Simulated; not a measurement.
# AlH4+ (triplet): trial inputs and their diagnosis at scale of all distances = 1.780

2 inputs are run for AlH4+ (triplet) as typed; the log has to tell whether the result can be used and what must change.

Method: the settings change from run to run; program: unnamed code, Gaussian basis.

13 further runs of the same task are left out: 12 that didn't finish, 1 set aside as unsound or not needed.

## Step 1: The geometry

The geometry derives from a PBE0/def2-TZVP stationary point (not a proven minimum). All distances are scaled together.

5 atoms, charge 1, spin multiplicity 3.

Atoms are counted from 1 here; the program's logs count them from 0.

No contacts short enough for the rule that draws bonds.

As a file:

```xyz
5
charge 1, multiplicity 3
Al    0.0000    0.0000    0.0000
H     1.1057    2.5106    1.1141
H    -1.1124   -2.5052    1.1195
H    -1.1212    2.4983   -1.1262
H     1.1279   -2.5036   -1.1074
```

## Step 2: Try 1

in.yaml

```yaml
crystal:
  periodic: [false, false, false]
  atoms:
    - {symbol: Al, position_ang: [0.000000, 0.000000, 0.000000]}
    - {symbol: H, position_ang: [1.105700, 2.510564, 1.114130]}
    - {symbol: H, position_ang: [-1.112417, -2.505201, 1.119504]}
    - {symbol: H, position_ang: [-1.121213, 2.498267, -1.126204]}
    - {symbol: H, position_ang: [1.127930, -2.503630, -1.107430]}
basis:
  gaussian: {orbitals: cc-pVDZ}
total_charge: 1
magnetization: {spin_polarized: false, initial_magnetization: 2}
correlation: {method: sc_nevpt2, electrons: outside_noble_gas, active_space: {window: {electrons: 4, orbitals: 4}, states: [{multiplicity: 3, weights: [1, 1]}], root: 2}}
```

Launch:

```sh
> dft run in.yaml --threads 1 --pin off --events-out ev --progress --plain --max-ram 2393MiB
```

Output:

```text
Error: the active space averages no state 2, counted from zero
```

Run time: 0.03 s. Hardware: 1 thread of Arm Neoverse V2, shared host.

Diagnosis: The run was refused. The root asked for lies beyond the states averaged. Cure: average more states or name a lower root.

## Step 3: Try 2

in.yaml

```yaml
crystal:
  periodic: [false, false, false]
  atoms:
    - {symbol: Al, position_ang: [0.000000, 0.000000, 0.000000]}
    - {symbol: H, position_ang: [1.105700, 2.510564, 1.114130]}
    - {symbol: H, position_ang: [-1.112417, -2.505201, 1.119504]}
    - {symbol: H, position_ang: [-1.121213, 2.498267, -1.126204]}
    - {symbol: H, position_ang: [1.127930, -2.503630, -1.107430]}
basis:
  gaussian: {orbitals: cc-pVDZ}
total_charge: 1
magnetization: {spin_polarized: false, initial_magnetization: 2}
hamiltonian: {xc: r2scan}
correlation: {active_space: {window: {electrons: 4, orbitals: 4}}}
accuracy: high
```

The command is unchanged.

Output:

```text
Error: invalid value for `correlation.active_space`: it starts from restricted Hartree–Fock orbitals; set hamiltonian.xc: hf without magnetization.spin_polarized
```

Wall time 0.03 s (1 thread of Arm Neoverse V2, shared host).

**Diagnosis.** The run was refused. An active space is asked on a functional's orbitals. To mend it, start from Hartree-Fock.

## Step 4: Summary

| try | level | ended | cause | time |
| --- | --- | --- | --- | --- |
| 1 | NEVPT2(4,4)/cc-pVDZ | refused | the root asked for lies beyond the states averaged | 0.03 s |
| 2 | CASSCF(4,4)/cc-pVDZ | refused | an active space is asked on a functional's orbitals | 0.03 s |

2 refused.
